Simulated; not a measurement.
Results of PBE (PAW) for hcp Y.

Run with plane-wave cutoff 500 eV, 16×10×1 k mesh (along the axes of the cell as run), Fermi–Dirac smearing 0.1 eV, scalar-relativistic PAW data made under PBE.

Task: Estimate the surface energy of the (10-10) face that the calculation returns. Of the two possible terminations, the slab has the rougher one, with the wide interlayer gap directly below the outermost layer; the other, with the narrow gap there, is usually the more stable in hcp metals.

Result: 
surface energy of the (10-10) face: 1.28 J/m²

The slab of 8 atoms is relaxed and unreconstructed.

Cost on a shared machine: very roughly 22 core-minutes.
